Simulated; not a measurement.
# C3H8O2: the cost of one run

Method: the levels named in each step.

## Step 1: The system as given

Bond lengths: C1–O2 1.403 Å, O2–C3 1.412 Å, C3–C4 1.529 Å, C4–O5 1.402 Å, C1–H6 1.097 Å, C1–H7 1.088 Å, C1–H8 1.097 Å, C3–H9 1.100 Å, C3–H10 1.101 Å, C4–H11 1.099 Å, C4–H12 1.092 Å, O5–H13 0.965 Å. Angles (14 of 20 angles, heavy atoms first): C1–O2–C3 113.2°, O2–C3–C4 107.5°, C3–C4–O5 111.6°, O2–C1–H6 111.2°, O2–C1–H7 106.6°, O2–C1–H8 111.3°, O2–C3–H9 110.6°, O2–C3–H10 110.0°, C4–C3–H9 110.1°, C4–C3–H10 110.0°, C3–C4–H11 108.7°, C3–C4–H12 110.0°, O5–C4–H11 110.6°, O5–C4–H12 106.8°.

Coordinates:

```xyz
13

C     2.2067    0.3373    0.1998
O     0.8332    0.5108   -0.0264
C     0.1684   -0.6883   -0.3659
C    -1.3129   -0.3566   -0.5459
O    -1.8820    0.1249    0.6417
H     2.7130   -0.0359   -0.6988
H     2.6050    1.3154    0.4611
H     2.3893   -0.3648    1.0230
H     0.5786   -1.1075   -1.2966
H     0.2930   -1.4286    0.4389
H    -1.4122    0.3856   -1.3507
H    -1.8670   -1.2572   -0.8181
H    -1.3101    0.8352    0.9588
```

## Step 2: A rough first relaxation, PBE-D4/def2-SVP

This run stands in another session on the same molecule. It ended at:

```xyz
13

C     2.1747    0.3510    0.2304
O     0.8082    0.5135   -0.0612
C     0.1538   -0.6928   -0.4165
C    -1.3266   -0.3612   -0.5299
O    -1.8193    0.1735    0.6792
H     2.7482   -0.0319   -0.6490
H     2.5824    1.3424    0.5098
H     2.3434   -0.3565    1.0793
H     0.5534   -1.1045   -1.3778
H     0.3102   -1.4665    0.3767
H    -1.4688    0.3394   -1.3922
H    -1.8991   -1.2849   -0.7591
H    -1.1575    0.8488    0.9312
```

## Step 3: Relaxation, HF/STO-3G

Input file input.yaml:

```yaml
crystal:
  periodic: [false, false, false]
  atoms:
    - { symbol: C, position_ang: [2.17473398, 0.35104944, 0.23044465] }
    - { symbol: O, position_ang: [0.80822713, 0.5134663, -0.06117395] }
    - { symbol: C, position_ang: [0.15384328, -0.69282973, -0.41653721] }
    - { symbol: C, position_ang: [-1.32664389, -0.36119583, -0.52991039] }
    - { symbol: O, position_ang: [-1.81933267, 0.17346769, 0.67917945] }
    - { symbol: H, position_ang: [2.74818156, -0.03189591, -0.64896966] }
    - { symbol: H, position_ang: [2.58243874, 1.34240451, 0.50979879] }
    - { symbol: H, position_ang: [2.34344604, -0.35651859, 1.07928768] }
    - { symbol: H, position_ang: [0.55338613, -1.10446349, -1.37783755] }
    - { symbol: H, position_ang: [0.3102148, -1.46652664, 0.37670831] }
    - { symbol: H, position_ang: [-1.4688071, 0.3393724, -1.39224352] }
    - { symbol: H, position_ang: [-1.89909402, -1.28487433, -0.75913767] }
    - { symbol: H, position_ang: [-1.15748399, 0.84877416, 0.93121106] }
basis:
  gaussian: { orbitals: STO-3G }
hamiltonian:
  xc: hf
relax:
  f_tol: 0.004
  max_steps: 150
```

Launch:

```sh
$ dft run input.yaml --threads 4 --pin off --max-ram 10240MiB --backend cpu --events-out ev --progress --plain --runs-dir out
```

**Question.** How long does this run take on 4 threads of AMD EPYC (Zen 3), shared host, and how much memory does it need?

About 20 s, with a peak of 0.099 GiB.
